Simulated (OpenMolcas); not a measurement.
# PO2 (phosphorus dioxide), step by step

We compute a single-point energy (UHF/STO-3G), then the energy (CASSCF(5,5)/STO-3G), then the energy (CASPT2(5,5)/STO-3G), then the energy (NEVPT2(5,5)/STO-3G) of PO2 (phosphorus dioxide). 

The results are computed with OpenMolcas 26.06.

### Step 1. Starting point

PO2 has 3 atoms, charge 0, and is taken as a doublet. SMILES: `[O]P=O`. One bond was lengthened or shortened from a relaxed shape.

Bond lengths: O1–P2 1.830 Å, P2–O3 1.464 Å. Angles: O1–P2–O3 123.4°.

### Step 2. The energy at UHF/STO-3G (run 1)

Input file mol.xyz:

```xyz
3

O      0.515647     1.513668     0.450138
P     -0.403940     0.077030    -0.212130
O      0.072230    -1.303340    -0.105540
```

Input file step1.inp:

```
>>> EXPORT MOLCAS_PRINT=2

&GATEWAY
 BasLib=$CurrDir
 Coord=mol.xyz
 Basis=STO-3G
 Group=NoSym

&SEWARD

&SCF
 UHF
 Spin=2
 Scramble=0.25
 PrOrbitals=1 1
```

The basis set STO-3G is read from a file made from the Basis Set Exchange's data (not shown).

On the command line:

```sh
export MOLCAS_MEM=1860
pymolcas step1.inp > step1.log
```

Output:

```text
--- Start Module: gateway ---
[...]
--- Stop Module: gateway /rc=_RC_ALL_IS_WELL_ ---
--- Start Module: seward ---
[...]
      Basis functions           19
--- Stop Module: seward /rc=_RC_ALL_IS_WELL_ ---
--- Start Module: scf ---
[...]
       Convergence after  40 Iterations
[...]
::    Total SCF energy                               -484.4999929748
[...]
      Total spin, S                                     0.7511024129
[...]
      Total electronic charge=   31.000000
      Total            charge=   -0.000000
[...]
      Dipole Moment (debye):
      Origin of the operator (angstrom)=   -0.0494    0.0913   -0.0168
                   X= -3.2932E-01               Y= -1.9416E-01               Z= -2.0163E-01           Total=  4.3221E-01
      Quadrupole Moment (debye*angstrom):
[...]
--- Stop Module: scf /rc=_RC_ALL_IS_WELL_ ---
[...]
```

Wall time 2.3 s (1 thread of Intel Xeon Platinum 8488C (Sapphire Rapids), shared host); peak memory 0.37 GiB.

### Step 3. A single-point energy at CASSCF(5,5)/STO-3G (run 2)

mol.xyz is that of step 2.

Input file step2.inp:

```
&gateway
  baslib
  $CurrDir
  coord
  mol.xyz
  basis
  STO-3G
  group
  NoSym

&seward

&rasscf
  fileorb
  $CurrDir/step1.UnaOrb
  spin
  2
  nactel
  5 0 0
  inactive
  13
  ras2
  5
  orblisting
  Nothing
  orbappear
  Compact
```

The basis set STO-3G is read from a file made from the Basis Set Exchange's data (not shown).

On the command line:

```sh
export MOLCAS_MEM=1860
pymolcas step2.inp > step2.log
```

Output:

```text
--- Start Module: gateway ---
[...]
--- Stop Module: gateway /rc=_RC_ALL_IS_WELL_ ---
--- Start Module: seward ---
[...]
      Basis functions           19
--- Stop Module: seward /rc=_RC_ALL_IS_WELL_ ---
--- Start Module: rasscf ---
[...]
      Number of active orbitals                  5
[...]
      Spin quantum number                      0.5
[...]
      Active orbitals                            5
[...]
      Number of CSFs                            75
[...]
      Number of root(s) required                 1
[...]
      Convergence after 14 iterations
[...]
      printout of CI-coefficients larger than  0.05 for root  1
      energy=    -484.574446
      conf/sym  11111     Coeff  Weight
             1  22u00  -0.93252 0.86959
             9  u2d0u   0.08302 0.00689
            30  20u20  -0.28363 0.08045
            41  02u02  -0.18798 0.03533
            75  00u22  -0.05817 0.00338
      Natural orbitals and occupation numbers for root  1
      sym 1:   1.910933   1.829830   1.000387   0.170162   0.088688
      ************************************************************************************************************************
      *                                                    Final results                                                     *
[...]
::    RASSCF root number  1 Total energy:   -484.57444641
[...]
      Total electronic charge=   31.000000
      Total            charge=   -0.000000
[...]
      Dipole Moment (debye):
      Origin of the operator (angstrom)=   -0.0494    0.0913   -0.0168
                   X= -2.2073E-01               Y=  9.1766E-02               Z= -1.1032E-01           Total=  2.6327E-01
      Quadrupole Moment (debye*angstrom):
[...]
--- Stop Module: rasscf /rc=_RC_ALL_IS_WELL_ ---
[...]
```

Run time: 1.9 s. Hardware: 1 thread of Intel Xeon Platinum 8488C (Sapphire Rapids), shared host; peak memory 0.37 GiB.

### Step 4. The energy at CASPT2(5,5)/STO-3G (run 3)

mol.xyz is that of step 3.

Input file step3.inp:

```
&GATEWAY
  BASLIB=$CurrDir
  COORD=mol.xyz
  BASIS=STO-3G
  GROUP=NoSym

&SEWARD

&RASSCF
  FILEORB=$CurrDir/step2.RasOrb
  SPIN=2
  NACTEL=5 0 0
  INACTIVE=13
  RAS2=5
  ORBLISTING=Nothing
  ORBAPPEAR=Compact

&CASPT2
  IMAGINARY=0.1
  FROZEN=7
```

The basis set STO-3G is read from a file made from the Basis Set Exchange's data (not shown).

On the command line:

```sh
export MOLCAS_MEM=1860
pymolcas step3.inp > step3.log
```

Output:

```text
--- Start Module: gateway ---

                                              &GATEWAY

                       available to each process: 1.9 GB of memory, 1 thread

 Basis Set     1 Label: O.STO-3G
 Basis set is read from library:.
 basistype.tbl is not found

 Basis Set     2 Label: P.STO-3G
 Basis set is read from library:.
 basistype.tbl is not found

 Basis Set     3 Label: O.STO-3G
 Basis set is read from library:.
 basistype.tbl is not found

++    Symmetry information:
      ---------------------

[... 212 lines left out ...]
      Note: transformation to natural orbitals
[... 11 lines left out ...]
      Natural orbitals and occupation numbers for root  1
[... 20 lines left out ...]
      Final state energy(ies):
[... 60 lines left out ...]
      Natural orbitals for root   1 are written to the RASORB.1 file
[... 71 lines left out ...]
 Compute H0 matrices for state    1
[... 4 lines left out ...]
********************************************************************************
  CASPT2 EQUATION SOLUTION
--------------------------------------------------------------------------------
 Invalid disk address                    -8
 I/O error in DaFile_checkarg
 Unit =                    45

--- Stop Module: caspt2 /rc=-6 ---

.########################.
.# Non-zero return code #.
.########################.

    Timing: Wall=1.60 User=1.21 System=0.31
```

Wall time 1.8 s (1 thread of Intel Xeon Platinum 8488C (Sapphire Rapids), shared host); peak memory 0.37 GiB.

The run ended with an error.

### Step 5. The energy at NEVPT2(5,5)/STO-3G (run 4)

mol.xyz is that of step 4.

Input file step4.input:

```
* O2P NEVPT2

&GATEWAY
  BasLib
  $CurrDir
  Coord
  mol.xyz
  Basis
  STO-3G
  Group
  NoSym

&SEWARD

&RASSCF
  FileOrb
  $CurrDir/step2.RasOrb
  Spin
  2
  Nactel
  5 0 0
  Inactive
  13
  Ras2
  5
  OrbListing
  Nothing
  OrbAppear
  Compact

&CASPT2
  SC-NEVPT2
  Frozen
  7
```

The basis set STO-3G is read from a file made from the Basis Set Exchange's data (not shown).

On the command line:

```sh
export MOLCAS_MEM=1860
pymolcas step4.input > step4.log
```

Output:

```text
--- Start Module: gateway ---
[...]
--- Stop Module: gateway /rc=_RC_ALL_IS_WELL_ ---
[...]
      Basis functions           19
[...]
--- Start Module: rasscf ---
[...]
      Number of active orbitals                  5
[...]
      Spin quantum number                      0.5
[...]
      Active orbitals                            5
[...]
      Number of CSFs                            75
[...]
      Number of root(s) required                 1
[...]
      Convergence after  4 iterations
[...]
      printout of CI-coefficients larger than  0.05 for root  1
      energy=    -484.574446
      conf/sym  11111     Coeff  Weight
             1  22u00  -0.93252 0.86959
             9  u2d0u   0.08302 0.00689
            30  20u20  -0.28363 0.08044
            41  02u02  -0.18797 0.03533
            75  00u22  -0.05817 0.00338
      Natural orbitals and occupation numbers for root  1
      sym 1:   1.910933   1.829831   1.000387   0.170162   0.088688
      ************************************************************************************************************************
      *                                                    Final results                                                     *
[...]
::    RASSCF root number  1 Total energy:   -484.57444641
[...]
      Total electronic charge=   31.000000
      Total            charge=   -0.000000
[...]
      Dipole Moment (debye):
      Origin of the operator (angstrom)=   -0.0494    0.0913   -0.0168
                   X= -2.2072E-01               Y=  9.1758E-02               Z= -1.1031E-01           Total=  2.6326E-01
      Quadrupole Moment (debye*angstrom):
[...]
      E2 (Variational):          -0.0552275050
[...]
      E2 (Variational):          -0.0547172262
      Total energy:            -484.6291636402
[...]
      Reference weight:           0.97009
[...]
::    SC-NEVPT2 Root  1     Total energy:   -484.62916364
[...]
```

It took 1.8 s on 1 thread of Intel Xeon Platinum 8488C (Sapphire Rapids), shared host; peak memory 0.37 GiB.

### Step 6. Summary of results

| quantity | value |
| --- | --- |
| run 1, UHF/STO-3G: total energy | -484.49999 Eh |
| run 1, UHF/STO-3G: dipole moment | 0.43 D |
| run 1, UHF/STO-3G: HOMO energy (highest over α and β) | -6.51 eV |
| run 1, UHF/STO-3G: LUMO energy (lowest over α and β) | 6.15 eV |
| run 1, UHF/STO-3G: ⟨S²⟩ | 1.315 |
| run 2, CASSCF(5,5)/STO-3G: total energy | -484.57445 Eh |
| run 2, CASSCF(5,5)/STO-3G: dipole moment (CASSCF density) | 0.26 D |
| run 4, NEVPT2(5,5)/STO-3G: total energy | -484.62916 Eh |
| run 4, NEVPT2(5,5)/STO-3G: dipole moment (CASSCF density) | 0.26 D |
| run 3, CASPT2(5,5)/STO-3G | no result (crashed) |

⟨S²⟩ (run 1, UHF/STO-3G) is 1.32 where a pure doublet has 0.75: the reference is spin-contaminated. Mulliken charges (run 2, CASSCF(5,5)/STO-3G) run from -0.36 on O3 to +0.55 on P2. Mulliken charges (run 4, NEVPT2(5,5)/STO-3G) of the CASSCF density run from -0.36 on O3 to +0.55 on P2; they depend strongly on the basis. 1 of the 4 runs gave no usable result.
